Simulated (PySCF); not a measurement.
Cartesian coordinates (Å):
```xyz
10

C      1.3049     0.2647     0.4615
C      0.0000     0.0000     0.0000
C     -0.4944    -1.3196     0.0032
C     -0.8105     1.0550    -0.4648
H      1.7007     1.2705     0.4661
H      1.9405    -0.5320     0.8217
H      0.1131    -2.1411     0.3562
H     -1.4926    -1.5412    -0.3472
H     -0.4479     2.0732    -0.4745
H     -1.8137     0.8706    -0.8223
```
Charge 0, spin multiplicity 3.

Task: Give the dipole moment, total energy and highest occupied spin orbital at the level B3LYP-D3(BJ)/def2-TZVP in PySCF.

Result: 
The dipole moment is 0.00 D, the total energy comes out as -156.0024 Ha and the highest occupied spin orbital comes out as -5.84 eV.
